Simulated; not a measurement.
in.yaml

```yaml
crystal:
  periodic: [false, false, false]
  atoms:
    - {symbol: Ga, position_ang: [0.000000, 0.000000, 2.285300]}
    - {symbol: Si, position_ang: [0.000000, 0.000000, -0.356000]}
    - {symbol: N, position_ang: [0.000000, 0.000000, -1.929300]}
basis:
  gaussian: {orbitals: cc-pVDZ}
magnetization: {spin_polarized: false}
correlation: {method: ccsdtq, electrons: outside_noble_gas}
```

```sh
$ dft run in.yaml --threads 2 --pin off --events-out ev --progress --plain --max-ram 24576MiB --backend cuda --devices 0, --max-vram 18GiB
```

Roughly how long does this take on 2 threads of AMD EPYC 7R13 with a shared H100 80 GB, shared host, and how much host memory?

21 s wall and 0.8 GiB.

```
1114 factors; integrals over basis functions are off by at most 2.1e-7 eV
mean field evaluation 1: about -61664.0440 eV, gradient 5.6e1 eV
mean field evaluation 2: about -61664.1979 eV, gradient 5.6e1 eV
mean field evaluation 4: about -61673.3388 eV, gradient 9.3e0 eV
mean field evaluation 8: about -61673.9159 eV, gradient 4.6e-1 eV
mean field evaluation 16: about -61673.9168 eV, gradient 6.4e-6 eV
mean field evaluation 32: about -61665.1861 eV, gradient 1.3e1 eV
mean field evaluation 64: about -61667.6162 eV, gradient 2.5e-2 eV
mean field evaluation 96: about -61662.0183 eV, gradient 7.7e-3 eV
mean field evaluation 128: about -61664.6806 eV, gradient 1.7e1 eV
mean field evaluation 160: about -61663.4910 eV, gradient 4.4e-2 eV
mean field -61673.91678795 eV, -2266.4746378750 hartree, gradient 6.4e-6 eV, S^2 0.000000; 2 other end points of the search recorded, 0 dependent functions left out; unrestricted orbitals would lower it
...
20 core orbitals not correlated: weight in the atoms' cores, before any rotation towards them, 1.000 or more for the frozen orbitals, at most 0.000 for the correlated occupied ones
reference -61673.91678795 eV, -2266.4746378750 hartree; 6, 6 occupied and 33, 33 virtual orbitals, 1114 factors
second order -9.04487537 eV of doubles, -0.00000000 eV of singles
...
cycle  20  -9.86016451 eV  change    3.0e-6 eV  update   5.7e-5
cycle  21  -9.86017662 eV  change   -1.2e-5 eV  update   6.5e-5
cycle  22  -9.86017751 eV  change   -8.9e-7 eV  update   3.3e-5
cycle  23  -9.86016885 eV  change    8.7e-6 eV  update   2.7e-5
cycle  24  -9.86016313 eV  change    5.7e-6 eV  update   1.2e-5
cycle  25  -9.86016278 eV  change    3.5e-7 eV  update   5.0e-6
cycle  26  -9.86016225 eV  change    5.4e-7 eV  update   4.2e-6
cycle  27  -9.86016162 eV  change    6.3e-7 eV  update   3.4e-6
cycle  28  -9.86016201 eV  change   -3.9e-7 eV  update   1.6e-6
cycle  29  -9.86016252 eV  change   -5.1e-7 eV  update   1.4e-6
Total energy: -61683.77695047 eV, -2266.8369921640 hartree
```

The T1 diagnostic is 0.036.
